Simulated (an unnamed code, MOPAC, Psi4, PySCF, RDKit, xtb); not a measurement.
Dimer: CH2O (SMILES C=O) (first 4 atoms) with CH2O (SMILES C=O); geometry from B3LYP-D3(BJ)/def2-TZVP, rigid monomers moved along the line of their centres of mass till C1···O6 is 4.83 Å.
(charge 0, multiplicity 1):
```xyz
8

C      0.434    -0.154    -0.140
O     -0.145     0.898    -0.222
H     -0.100    -1.121    -0.140
H      1.536    -0.216    -0.081
C     -0.027     0.369     4.995
O      0.540    -0.638     4.661
H     -0.191     0.608     6.062
H     -0.405     1.093     4.252
```

| level | interaction energy (meV) | minus MP2/CBS(aug-cc-pVDZ, aug-cc-pVTZ) + ΔCCSD(T)/aug-cc-pVDZ |
|---|---|---|
| MMFF94 | -66.7 | -31.5 |
| UFF | -7.0 | 28.2 |
| GFN-FF | -45.8 | -10.6 |
| PM3 | -22.0 | 13.2 |
| PM6 | -38.2 | -3.0 |
| PM7 | -46.8 | -11.6 |
| GFN1-xTB | -39.1 | -3.9 |
| GFN2-xTB | -34.2 | 1.0 |
| HF/STO-3G (no counterpoise) | -11.1 | 24.1 |
| HF/3-21G (no counterpoise) | -33.9 | 1.3 |
| HF/6-31G* | -38.5 | -3.3 |
| HF/6-31G* (no counterpoise) | -39.0 | -3.8 |
| HF/aug-cc-pVDZ | -42.5 | -7.3 |
| HF/aug-cc-pVTZ | -42.3 | -7.1 |
| PBE/def2-TZVPPD | -28.8 | 6.4 |
| PBE-D3(BJ)/def2-TZVPPD | -34.2 | 1.0 |
| PBE-D4/def2-TZVPPD | -34.3 | 0.9 |
| BP86/6-31G* (no counterpoise) | -20.3 | 14.9 |
| r2SCAN/def2-TZVPPD | -30.1 | 5.1 |
| r2SCAN-D3(BJ)/def2-TZVPPD | -34.4 | 0.8 |
| r2SCAN-D4/def2-TZVPPD | -34.2 | 1.0 |
| B3LYP/3-21G (no counterpoise) | -20.0 | 15.2 |
| B3LYP/6-31G* | -23.7 | 11.6 |
| B3LYP/6-311+G** (no counterpoise) | -31.5 | 3.7 |
| B3LYP-D3(BJ)/def2-TZVPPD | -35.5 | -0.3 |
| B3LYP-D4/def2-TZVPPD | -35.5 | -0.3 |
| PBE0/def2-TZVPPD | -31.8 | 3.4 |
| PBE0-D4/def2-TZVPPD | -37.6 | -2.3 |
| wB97X-V/def2-TZVPPD | -37.4 | -2.2 |
| wB97M-V/def2-TZVPPD | -37.1 | -1.9 |
| MP2/6-31G* | -26.6 | 8.6 |
| MP2/6-31G* (no counterpoise) | -27.2 | 8.1 |
| MP2/aug-cc-pVTZ | -33.8 | 1.5 |
| MP2/CBS(aug-cc-pVDZ, aug-cc-pVTZ) | -34.1 | 1.1 |
| SCS-MP2/aug-cc-pVDZ | -32.4 | 2.8 |
| SCS-MP2/aug-cc-pVTZ | -32.9 | 2.3 |
| CCSD/aug-cc-pVDZ | -34.7 | 0.5 |
| CCSD(T)/aug-cc-pVDZ | -34.3 | 0.9 |
| MP2/CBS(aug-cc-pVDZ, aug-cc-pVTZ) + ΔCCSD(T)/aug-cc-pVDZ | -35.2 | 0.0 |
| SAPT0/jun-cc-pV(D+d)Z | -47.9 | -12.7 |

 The comparison column counts from a level with limits of its own.

The rows run from -66.7 (MMFF94) to -7.0 meV (UFF). The dispersion term adds -5.4 in PBE-D3(BJ), -5.6 in PBE-D4, -4.3 in r2SCAN-D3(BJ). The 5 functionals in def2-TZVPPD without D3 or D4 span 8.6, from wB97X-V to PBE.

Interaction energies are E(AB) − E(A) − E(B) at the monomers' geometry in the complex; basis-set methods are counterpoise corrected. Rows marked so take none. RDKit's UFF carries no charges.

Cores are frozen in the correlated methods. CBS(a, b) extrapolates the correlation energy as X⁻³ and adds the Hartree–Fock energy of set b. Rows in 3-21G, 6-311+G**, 6-31G*, STO-3G carry no dispersion term and start afresh at each structure (6-31G* with six Cartesian d functions). MP2/6-31G* freezes PySCF's default core. The state reached by PM3, PM6, PM7 isn't checked; PM7 holds dispersion and hydrogen-bond terms.

The values were computed with the unnamed code (Gaussian orbitals); MOPAC for PM3, PM6, PM7 (differences of heats of formation); Psi4 for SAPT; PySCF for 3-21G rows, 6-311+G** rows, 6-31G* rows, STO-3G rows, the dispersion terms; RDKit for the force fields; xtb for the GFN methods. Each number belongs to the level named beside it.

The unnamed code is a first-principles code.
